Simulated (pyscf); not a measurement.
# Addition across a multiple bond or ene-type step: H₂Al–Cl (SMILES [AlH2][Cl]) + H₂C=CH₂ (SMILES C=C) → H₃C–CH₂–AlH–Cl (SMILES C[CH2][AlH][Cl])

Gas phase, singlet surface, charge 0. Bonds broken: Al2–H3. Bonds formed: Al2–C5, H3–C6. Optimised with ωB97X-D3(BJ)/def2-SVP in PySCF. Correlated levels are frozen-core, on RHF or UHF. ΔMP2 is the change of the MP2 total energy from the triple- to the quadruple-zeta basis.

Transition state (Å):

```xyz
10

Cl    -1.2907    -1.6984     2.0886
Al    -1.8968    -0.5546     0.4046
H     -1.6777     1.0585     0.7111
H     -3.2137    -0.8273    -0.4096
C     -0.2493    -0.4190    -0.9120
C     -0.2993     0.8615    -0.3429
H      0.4638    -1.1484    -0.5156
H     -0.6084    -0.5648    -1.9347
H     -0.6872     1.7148    -0.9069
H      0.3477     1.1221     0.5005
```

One imaginary mode, 775i cm⁻¹; descent along it reached the two sides named, in the forms told below.

```
bond    change  reactant side (Å)  saddle  product side
------  ------  -----------------  ------  ------------
Al2–H3  breaks              1.582   1.656           3.1
Al2–C5   forms              2.548   2.113         1.951
H3–C6    forms                2.9   1.746         1.104
```

Electronic energies relative to the separated reactants (kJ/mol):

```tsv
level	barrier	reaction energy	reverse barrier
ωB97X-D3(BJ)/def2-TZVP	-2.0	-152.8	150.8
PBE/def2-TZVP	-10.9	-141.1	130.1
r²SCAN/def2-TZVP	-16.8	-147.1	130.3
B3LYP-D3(BJ)/def2-TZVP	9.6	-133.2	142.9
PBE0-D3(BJ)/def2-TZVP	-15.1	-156.8	141.7
M06-2X/def2-TZVP	-2.0	-148.9	146.9
ωB97M-D3(BJ)/def2-TZVP	10.0	-140.1	150.0
HF/def2-TZVP	71.0	-106.6	177.5
MP2/def2-QZVPP	11.2	-148.5	159.7
CCSD/def2-TZVPP	26.8	-134.0	160.8
CCSD(T)/def2-TZVPP	17.7	-135.1	152.8
CCSD(T)/def2-TZVPP + ΔMP2(QZVPP)	16.1	-136.2	152.3
```

With CCSD(T)/def2-TZVPP + ΔMP2(QZVPP) energies and thermal terms (ideal gas, 1 atm, RRHO with modes under 100 cm⁻¹ raised to 100, one conformer, R ln 2 for rigid chiral ones), in kJ/mol:

```tsv
T (K)	ΔH‡	ΔG‡	ΔH	ΔG
298	20.0	66.6	-119.5	-78.3
600	21.0	113.6	-117.6	-37.2
900	23.2	159.4	-114.5	+2.4
1200	25.7	204.4	-110.9	+40.9
```

On the reactant side the descent ends in a bound adduct, 62.4 kJ/mol under the separated species and 60.3 kJ/mol under the saddle at ωB97X-D3(BJ)/def2-TZVP. At ωB97X-D3(BJ), PBE, r²SCAN, PBE0-D3(BJ), M06-2X the saddle lies under the separated reactants, which points to a path from their complex (located at ωB97X-D3(BJ) alone). At the saddle there is also a short Al–C contact that neither side keeps. This is the saddle that the search found; another between the same sides may lie lower. The CCSD(T) − MP2 part came from the unnamed code, without density fitting, on the same reference.
